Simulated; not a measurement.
## Nudged elastic band run: CH6BCl

The input (input.yaml):

```yaml
crystal:
  periodic: [false, false, false]
  atoms:
    - { symbol: B, position_ang: [0.00965, -0.0123, 0.34499] }
    - { symbol: C, position_ang: [0.106429, 0.361105, 1.871293] }
    - { symbol: H, position_ang: [-0.77866, 0.100138, 2.488076] }
    - { symbol: H, position_ang: [1.030027, 0.019019, 2.379572] }
    - { symbol: H, position_ang: [0.152172, 1.478073, 1.870608] }
    - { symbol: H, position_ang: [1.018021, -0.010797, -0.343949] }
    - { symbol: H, position_ang: [-1.063608, 0.028167, -0.236213] }
    - { symbol: Cl, position_ang: [0.014552, -2.535704, 0.443491] }
    - { symbol: H, position_ang: [-0.922582, -2.6145, 1.341732] }
basis:
  gaussian: { orbitals: def2-SVP }
hamiltonian:
  xc: pbe
neb:
  order_check: false
  images: 9
  f_tol: 0.05
  max_iterations: 60
  spring: 20.0
  final_atoms:
    - { symbol: B, position_ang: [-0.06041917, -0.68962458, -0.81352564] }
    - { symbol: C, position_ang: [-0.03070388, 0.03476088, 2.67687644] }
    - { symbol: H, position_ang: [-0.95359109, 0.2835213, 3.23374227] }
    - { symbol: H, position_ang: [0.8409776, 0.10336424, 3.35480283] }
    - { symbol: H, position_ang: [0.0979981, 0.75221896, 1.84294599] }
    - { symbol: H, position_ang: [1.04387851, -0.1942263, -0.87015067] }
    - { symbol: H, position_ang: [-1.08984982, -0.05254571, -0.85865928] }
    - { symbol: Cl, position_ang: [-0.17529329, -2.4300364, -0.68466274] }
    - { symbol: H, position_ang: [-0.10699595, -0.99423139, 2.2782308] }
  initial_path:
    images:
      - { positions_ang: [[0.00965, -0.0123, 0.34499], [0.106429, 0.361105, 1.871293], [-0.77866, 0.100138, 2.488076], [1.030027, 0.019019, 2.379572], [0.152172, 1.478073, 1.870608], [1.018021, -0.010797, -0.343949], [-1.063608, 0.028167, -0.236213], [0.014552, -2.535704, 0.443491], [-0.922582, -2.6145, 1.341732]] }
      - { positions_ang: [[0.00055389, -0.02214009, 0.27230652], [0.08384947, 0.2983422, 1.88269722], [-0.81944614, 0.02163405, 2.45708859], [0.98466555, -0.10500471, 2.36834892], [0.15707787, 1.40193149, 1.94408426], [1.01124599, -0.01684605, -0.4013493], [-1.06563148, -0.00713628, -0.30775354], [-0.02718744, -2.44117926, 0.51040411], [-0.75912671, -2.31640034, 1.43377323]] }
      - { positions_ang: [[-0.00854223, -0.03198019, 0.19962305], [0.06126994, 0.2355794, 1.89410143], [-0.86023229, -0.0568699, 2.42610117], [0.9393041, -0.22902842, 2.35712584], [0.16198374, 1.32578998, 2.01756053], [1.00447099, -0.0228951, -0.4587496], [-1.06765496, -0.04243956, -0.37929408], [-0.06892688, -2.34665452, 0.57731721], [-0.59567141, -2.01830069, 1.52581445]] }
      - { positions_ang: [[-0.01763834, -0.04182028, 0.12693957], [0.03869042, 0.1728166, 1.90550565], [-0.90101843, -0.13537386, 2.39511376], [0.89394265, -0.35305213, 2.34590277], [0.1668896, 1.24964847, 2.09103679], [0.99769598, -0.02894415, -0.5161499], [-1.06967845, -0.07774284, -0.45083462], [-0.11066632, -2.25212979, 0.64423032], [-0.43221612, -1.72020103, 1.61785568]] }
      - { positions_ang: [[-0.02673446, -0.05166038, 0.0542561], [0.01611089, 0.1100538, 1.91690986], [-0.94180457, -0.21387781, 2.36412635], [0.8485812, -0.47707584, 2.33467969], [0.17179547, 1.17350696, 2.16451305], [0.99092097, -0.03499319, -0.5735502], [-1.07170193, -0.11304612, -0.52237516], [-0.15240576, -2.15760505, 0.71114342], [-0.26876083, -1.42210138, 1.7098969]] }
      - { positions_ang: [[-0.03583057, -0.06150047, -0.01842738], [-0.00646864, 0.047291, 1.92831408], [-0.98259071, -0.29238176, 2.33313893], [0.80321976, -0.60109955, 2.32345661], [0.17670134, 1.09736545, 2.23798932], [0.98414596, -0.04104224, -0.63095051], [-1.07372541, -0.1483494, -0.59391571], [-0.19414519, -2.06308031, 0.77805653], [-0.10530553, -1.12400172, 1.80193813]] }
      - { positions_ang: [[-0.04074829, -0.18712529, -0.17744703], [-0.01131569, 0.04478498, 2.07802655], [-0.97679079, -0.17720115, 2.5132596], [0.81077132, -0.46020679, 2.52972585], [0.16096069, 1.02833615, 2.15898065], [0.99609247, -0.07167905, -0.67879054], [-1.07695029, -0.12918866, -0.64686442], [-0.19037481, -2.13647153, 0.48551268], [-0.10564362, -1.09804765, 1.89719666]] }
      - { positions_ang: [[-0.04566601, -0.31275012, -0.33646668], [-0.01616273, 0.04227895, 2.22773902], [-0.97099086, -0.06202053, 2.69338027], [0.81832289, -0.31931403, 2.7359951], [0.14522005, 0.95930685, 2.07997198], [1.00803898, -0.10231587, -0.72663057], [-1.08017518, -0.11002792, -0.69981314], [-0.18660443, -2.20986275, 0.19296882], [-0.1059817, -1.07209359, 1.9924552]] }
      - { positions_ang: [[-0.05058373, -0.43837494, -0.49548634], [-0.02100978, 0.03977293, 2.3774515], [-0.96519094, 0.05316008, 2.87350093], [0.82587446, -0.17842127, 2.94226434], [0.1294794, 0.89027756, 2.00096332], [1.01998549, -0.13295268, -0.7744706], [-1.08340006, -0.09086719, -0.75276185], [-0.18283405, -2.28325396, -0.09957503], [-0.10631978, -1.04613952, 2.08771373]] }
      - { positions_ang: [[-0.05550145, -0.56399976, -0.65450599], [-0.02585683, 0.0372669, 2.52716397], [-0.95939101, 0.16834069, 3.0536216], [0.83342603, -0.03752852, 3.14853358], [0.11373875, 0.82124826, 1.92195465], [1.031932, -0.16358949, -0.82231064], [-1.08662494, -0.07170645, -0.80571057], [-0.17906367, -2.35664518, -0.39211889], [-0.10665786, -1.02018546, 2.18297227]] }
      - { positions_ang: [[-0.06041917, -0.68962458, -0.81352564], [-0.03070388, 0.03476088, 2.67687644], [-0.95359109, 0.2835213, 3.23374227], [0.8409776, 0.10336424, 3.35480283], [0.0979981, 0.75221896, 1.84294599], [1.04387851, -0.1942263, -0.87015067], [-1.08984982, -0.05254571, -0.85865928], [-0.17529329, -2.4300364, -0.68466274], [-0.10699595, -0.99423139, 2.2782308]] }
```

Command:

```bash
$ dft run input.yaml --threads 1 --pin off --max-ram 2048MiB --backend cpu --events-out ev --progress --plain --runs-dir out
```

Output, in part (warnings, iteration lines, the closing report on the highest movable image, with atoms numbered from 0):

```
NEB end point (image 0): max|allowed force component| = 2.415e-2 eV/Å (the criterion of neb.relax_end_points is 1.000e-2)
NEB end point (image 10): max|allowed force component| = 2.213e-2 eV/Å (the criterion of neb.relax_end_points is 1.000e-2)
NEB iter   1: max|band force component| = 8.690e0 eV/Å  barrier→ = 3.1063 eV  barrier← = 4.0535 eV  Δτ_max = 0.1981 Å  (283 SCF iters)
NEB iter   2: max|band force component| = 2.731e0 eV/Å  barrier→ = 1.4984 eV  barrier← = 2.4456 eV  Δτ_max = 0.2000 Å  (282 SCF iters)
NEB iter   3: max|band force component| = 2.092e0 eV/Å  barrier→ = 0.9404 eV  barrier← = 1.8875 eV  Δτ_max = 0.2000 Å  (275 SCF iters)
NEB iter   4: max|band force component| = 2.052e0 eV/Å  barrier→ = 0.6504 eV  barrier← = 1.5976 eV  Δτ_max = 0.1016 Å  (258 SCF iters)
NEB iter   5: max|band force component| = 1.401e0 eV/Å  barrier→ = 0.3428 eV  barrier← = 1.2900 eV  Δτ_max = 0.0996 Å  (244 SCF iters)
NEB iter   6: max|band force component| = 4.297e-1 eV/Å  barrier→ = 0.2932 eV  barrier← = 1.2403 eV  CI = image 4  Δτ_max = 0.2000 Å  (241 SCF iters)
NEB iter   7: max|band force component| = 8.882e0 eV/Å  barrier→ = 1.3317 eV  barrier← = 2.2788 eV  CI = image 8  Δτ_max = 0.1005 Å  (246 SCF iters)
NEB iter   8: max|band force component| = 8.280e0 eV/Å  barrier→ = 1.0431 eV  barrier← = 1.9903 eV  CI = image 8  Δτ_max = 0.2000 Å  (239 SCF iters)
NEB iter   9: max|band force component| = 3.653e0 eV/Å  barrier→ = 0.3226 eV  barrier← = 1.2698 eV  CI = image 4  Δτ_max = 0.2000 Å  (256 SCF iters)
NEB iter  10: max|band force component| = 1.455e0 eV/Å  barrier→ = 0.2805 eV  barrier← = 1.2277 eV  CI = image 4  Δτ_max = 0.1967 Å  (247 SCF iters)
NEB iter  11: max|band force component| = 5.353e-1 eV/Å  barrier→ = 0.3480 eV  barrier← = 1.2952 eV  CI = image 4  Δτ_max = 0.1983 Å  (241 SCF iters)
NEB iter  12: max|band force component| = 1.227e0 eV/Å  barrier→ = 0.3579 eV  barrier← = 1.3051 eV  CI = image 4  Δτ_max = 0.1004 Å  (246 SCF iters)
NEB iter  13: max|band force component| = 8.208e-1 eV/Å  barrier→ = 0.3525 eV  barrier← = 1.2996 eV  CI = image 4  Δτ_max = 0.2000 Å  (241 SCF iters)
NEB iter  14: max|band force component| = 1.958e-1 eV/Å  barrier→ = 0.3512 eV  barrier← = 1.2984 eV  CI = image 4  Δτ_max = 0.0487 Å  (228 SCF iters)
NEB iter  15: max|band force component| = 6.755e-2 eV/Å  barrier→ = 0.3501 eV  barrier← = 1.2973 eV  CI = image 4  Δτ_max = 0.0559 Å  (237 SCF iters)
NEB iter  16: max|band force component| = 1.090e-1 eV/Å  barrier→ = 0.3491 eV  barrier← = 1.2963 eV  CI = image 4  Δτ_max = 0.0279 Å  (241 SCF iters)
NEB iter  17: max|band force component| = 2.839e-2 eV/Å  barrier→ = 0.3482 eV  barrier← = 1.2954 eV  CI = image 4  Δτ_max = 0.0000 Å  (469 SCF iters)
Total energy: -14319.39873106 eV, -526.2281973293 hartree
Atom 0 at    -0.045586    -0.288628     0.269449 Å, force     0.003553    -0.011795     0.000041 eV/Å
Atom 1 at    -0.021771     0.068077     1.919483 Å, force     0.003038     0.014491    -0.015821 eV/Å
Atom 2 at    -0.969214    -0.040655     2.482137 Å, force     0.003985    -0.002713     0.010374 eV/Å
Atom 3 at     0.833895    -0.260865     2.543548 Å, force     0.005844    -0.000199    -0.002215 eV/Å
Atom 4 at     0.130968     1.156575     1.744381 Å, force    -0.006759     0.000099     0.005082 eV/Å
Atom 5 at     1.031577    -0.119132    -0.257829 Å, force     0.000730     0.000390     0.003985 eV/Å
Atom 6 at    -1.086737     0.052910    -0.246097 Å, force     0.000914     0.000763    -0.007061 eV/Å
Atom 7 at    -0.211057    -2.442799     0.359282 Å, force     0.002953     0.010756    -0.007569 eV/Å
Atom 8 at    -0.096075    -1.312281     1.345245 Å, force    -0.014257    -0.011792     0.013183 eV/Å
Dipole moment:     0.021942     0.199150     0.414555 e Å
```

The run converged. Another band between the same ends (9 images) ends at a top of the same energy, where a vibrational analysis finds 1 clearly imaginary mode. The orbitals stay closed-shell, which can raise the energy where a bond breaks towards radicals; this wasn't checked here.

Final band (atoms are numbered from 1 in the order of the input):

```json
{"image": "0", "path coordinate (Å)": "0.00", "energy (eV)": "0.00", "B1–C2 (Å)": "1.57", "Cl8–H9 (Å)": "1.30", "B1–Cl8 (Å)": "2.53"}
{"image": "1", "path coordinate (Å)": "0.57", "energy (eV)": "0.01", "B1–C2 (Å)": "1.58", "Cl8–H9 (Å)": "1.30", "B1–Cl8 (Å)": "2.57"}
{"image": "2", "path coordinate (Å)": "1.14", "energy (eV)": "0.04", "B1–C2 (Å)": "1.58", "Cl8–H9 (Å)": "1.30", "B1–Cl8 (Å)": "2.62"}
{"image": "3", "path coordinate (Å)": "1.70", "energy (eV)": "0.13", "B1–C2 (Å)": "1.59", "Cl8–H9 (Å)": "1.32", "B1–Cl8 (Å)": "2.57"}
{"image": "4", "path coordinate (Å)": "2.27", "energy (eV)": "0.35", "B1–C2 (Å)": "1.69", "Cl8–H9 (Å)": "1.50", "B1–Cl8 (Å)": "2.16"}
{"image": "5", "path coordinate (Å)": "2.76", "energy (eV)": "-0.11", "B1–C2 (Å)": "1.95", "Cl8–H9 (Å)": "1.89", "B1–Cl8 (Å)": "1.93"}
{"image": "6", "path coordinate (Å)": "3.24", "energy (eV)": "-0.61", "B1–C2 (Å)": "2.34", "Cl8–H9 (Å)": "2.24", "B1–Cl8 (Å)": "1.81"}
{"image": "7", "path coordinate (Å)": "3.73", "energy (eV)": "-0.83", "B1–C2 (Å)": "2.70", "Cl8–H9 (Å)": "2.55", "B1–Cl8 (Å)": "1.77"}
{"image": "8", "path coordinate (Å)": "4.21", "energy (eV)": "-0.92", "B1–C2 (Å)": "3.03", "Cl8–H9 (Å)": "2.86", "B1–Cl8 (Å)": "1.75"}
{"image": "9", "path coordinate (Å)": "4.70", "energy (eV)": "-0.94", "B1–C2 (Å)": "3.34", "Cl8–H9 (Å)": "3.13", "B1–Cl8 (Å)": "1.75"}
{"image": "10", "path coordinate (Å)": "5.19", "energy (eV)": "-0.95", "B1–C2 (Å)": "3.56", "Cl8–H9 (Å)": "3.29", "B1–Cl8 (Å)": "1.75"}
```

The run took 4.2 min on 1 thread of Arm Neoverse V2, on a shared host, peak memory 0.15 GiB.
